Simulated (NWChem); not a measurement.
# PW6B95/pc-2 (density fitting with weigend coulomb fitting) run of H3MgN (SMILES [NH2][MgH])

Aim: the energy change on altering one bond length of H3MgN at PW6B95/pc-2 (density fitting with weigend coulomb fitting), from 2 runs. 

Program for the calculation: NWChem 7.3.0.

## 1. The structure to begin with

H3MgN has 5 atoms, charge 0, and is taken as a singlet. SMILES: `[NH2][MgH]`. The shape is that of a PBE0-D4/def2-TZVP optimisation.

Bond lengths: N1–Mg2 1.888 Å, N1–H3 1.009 Å, N1–H4 1.009 Å, Mg2–H5 1.698 Å. Angles: N1–Mg2–H5 180.0°, Mg2–N1–H3 126.6°, Mg2–N1–H4 126.6°, H3–N1–H4 106.9°.

## 2. Energy and forces at PW6B95/pc-2 (density fitting with weigend coulomb fitting)

struct.xyz

```xyz
5
H3MgN
N     -0.186700    -0.836100     0.120700
Mg     0.247800     0.979200    -0.164300
H     -0.873300    -1.376600    -0.384500
H      0.223400    -1.451800     0.807300
H      0.638700     2.611700    -0.420500
```

struct.nw

```
START struct
TITLE "H3MgN"
memory stack 880 mb heap 220 mb global 1100 mb
GEOMETRY noautosym nocenter noautoz
load format xyz struct.xyz
END
BASIS spherical
N library pc-2
Mg library pc-2
H library pc-2
END
BASIS "cd basis" spherical
N library "weigend coulomb fitting"
Mg library "weigend coulomb fitting"
H library "weigend coulomb fitting"
END
DFT
xc pw6b95
grid fine
noprint "final vectors analysis"
END
TASK dft gradient
```

Command:

```sh
$ nwchem struct.nw > struct.out
```

Standard output:

```text
Northwest Computational Chemistry Package (NWChem) 7.3.0
             --------------------------------------------------------

           Job information
           ---------------

    nwchem branch   = 7.3.0
    use scalapack   = T
    input           = struct.nw
    prefix          = struct.
    data base       = ./struct.db
    status          = startup
    nproc           =        1

           Memory information
           ------------------

    heap     =     28835838 doubles =      220.0 Mbytes
    stack    =    115343355 doubles =      880.0 Mbytes
    global   =    144179200 doubles =     1100.0 Mbytes (distinct from heap & stack)
    total    =    288358393 doubles =     2200.0 Mbytes
    verify   = yes
    hardfail = no

           Directory information
           ---------------------

  0 permanent = .
  0 scratch   = .

[... 80 lines left out ...]
 input line that generated warning:
[... 12 lines left out ...]
 **** WARNING Zero Coefficient **** on atom "              Mg"
[... 11 lines left out ...]
 input line that generated warning:
[... 65 lines left out ...]
          Convergence on gradient requested:  5.00D-04
[... 52 lines left out ...]
 Total energy =    -255.804382
[... 42 lines left out ...]
      One electron energy =     -438.093283619664
[... 47 lines left out ...]
          Convergence on density requested:  1.00D-05
[... 26 lines left out ...]
          total energy or number of iterations.
[... 24 lines left out ...]
                                       H3MgN

  charge          =   0.00
  wavefunction    = closed shell

                         DFT ENERGY GRADIENTS

    atom               coordinates                        gradient
                 x          y          z           x          y          z
   1 N      -0.352812  -1.580000   0.228090    0.001142   0.004686  -0.000710
   2 Mg      0.468274   1.850420  -0.310482   -0.000514  -0.002144   0.000337
   3 H      -1.650298  -2.601397  -0.726600   -0.002754  -0.001715  -0.002213
   4 H       0.422165  -2.743504   1.525576    0.001843  -0.002002   0.002770
   5 H       1.206968   4.935397  -0.794630    0.000282   0.001175  -0.000184

                 ----------------------------------------
                 |  Time  |  1-e(secs)   |  2-e(secs)   |
                 ----------------------------------------
                 |  CPU   |       0.01   |       5.71   |
                 ----------------------------------------
                 |  WALL  |       0.01   |       5.71   |
                 ----------------------------------------

 Task  times  cpu:       17.3s     wall:       17.3s
 Total times  cpu:       17.3s     wall:       17.3s
```

Run time: 18 s. Hardware: 1 thread of Intel Xeon Platinum 8488C (Sapphire Rapids), shared host; peak memory 0.13 GiB.

## 3. The distorted shape

h3mgn.nw

```
start h3mgn
title "H3MgN gradient"
memory 2200 mb

geometry units angstrom noautosym nocenter
  zmatrix
    N
    Mg 1 r2
    H 1 r3 2 a3
    H 1 r4 3 a4 2 d4
    H 2 r5 4 a5 1 d5
  variables
    r2 1.888208
    r3 1.110285
    a3 126.56978
    r4 1.009301
    a4 106.87119
    d4 -179.98519
    r5 1.698086
    a5 161.95528
    d5 -179.99551
  end
end

basis spherical
  N library pc-2
  Mg library pc-2
  H library pc-2
end

basis "cd basis" spherical
  N library "weigend coulomb fitting"
  Mg library "weigend coulomb fitting"
  H library "weigend coulomb fitting"
end

dft
  xc pw6b95
  mult 1
  grid fine
end

task dft gradient
```

Command:

```sh
$ nwchem h3mgn.nw > h3mgn.out
```

Standard output:

```text
Northwest Computational Chemistry Package (NWChem) 7.3.0
             --------------------------------------------------------

           Job information
           ---------------

    nwchem branch   = 7.3.0
    use scalapack   = T
    input           = h3mgn.nw
    prefix          = h3mgn.
    data base       = ./h3mgn.db
    status          = startup
    nproc           =        1

           Memory information
           ------------------

    heap     =     72089594 doubles =      550.0 Mbytes
    stack    =     72089599 doubles =      550.0 Mbytes
    global   =    144179200 doubles =     1100.0 Mbytes (distinct from heap & stack)
    total    =    288358393 doubles =     2200.0 Mbytes
    verify   = yes
    hardfail = no

           Directory information
           ---------------------

  0 permanent = .
  0 scratch   = .

[... 31 lines left out ...]
            Nuclear Dipole moment (a.u.)
[... 68 lines left out ...]
 **** WARNING Zero Coefficient **** on atom "              Mg"
[... 11 lines left out ...]
 input line that generated warning:
[... 12 lines left out ...]
 **** WARNING Zero Coefficient **** on atom "              Mg"
[... 83 lines left out ...]
          Spatial weights used:  Erf1
[... 32 lines left out ...]
 1-e energy   =    -435.219285
[... 42 lines left out ...]
           Coulomb energy =      164.515747753622
[... 694 lines left out ...]
          Convergence on density requested:  1.00D-05
[... 26 lines left out ...]
          total energy or number of iterations.
[... 24 lines left out ...]
                                  H3MgN gradient

  charge          =   0.00
  wavefunction    = closed shell

                         DFT ENERGY GRADIENTS

    atom               coordinates                        gradient
                 x          y          z           x          y          z
   1 N       0.000000   0.000000   0.000000   -0.049582   0.000002   0.039089
   2 Mg      0.000000   0.000000   3.568196   -0.000880   0.000001  -0.002033
   3 H       1.685079   0.000000  -1.250071    0.055348  -0.000000  -0.038917
   4 H      -1.532028  -0.000472  -1.136086   -0.004927  -0.000002   0.000579
   5 H      -0.000337  -0.000078   6.777113    0.000040  -0.000001   0.001281

                 ----------------------------------------
                 |  Time  |  1-e(secs)   |  2-e(secs)   |
                 ----------------------------------------
                 |  CPU   |       0.01   |       4.03   |
                 ----------------------------------------
                 |  WALL  |       0.01   |       4.03   |
                 ----------------------------------------

 Task  times  cpu:       20.9s     wall:       20.9s
 Total times  cpu:       20.9s     wall:       20.9s
```

It took 22 s on 1 thread of Intel Xeon Platinum 8488C (Sapphire Rapids), shared host; peak memory 0.13 GiB.

## 4. Outcome

Level: PW6B95/pc-2 (density fitting with weigend coulomb fitting).

```
                                                         quantity          value
                                        first shape: total energy  -256.93253 Eh
                                       first shape: dipole moment         0.69 D
                            first shape: largest force on an atom     0.251 eV/Å
                                    distorted shape: total energy  -256.92503 Eh
                                   distorted shape: dipole moment         0.68 D
                                     distorted shape: HOMO energy       -6.36 eV
                                     distorted shape: LUMO energy       -0.55 eV
                                   distorted shape: HOMO–LUMO gap        5.80 eV
                        distorted shape: largest force on an atom     3.479 eV/Å
energy change with the N1–H3 bond stretched from 1.009 to 1.110 Å       0.204 eV
```

**Reading.** With the N1–H3 bond stretched from 1.009 to 1.110 Å the energy rises by 0.20 eV (4.7 kcal/mol). The first shape isn't relaxed at this level, so the change isn't measured from a minimum. The largest force (first shape) is 0.25 eV/Å: the shape isn't a stationary point for this species at this level.
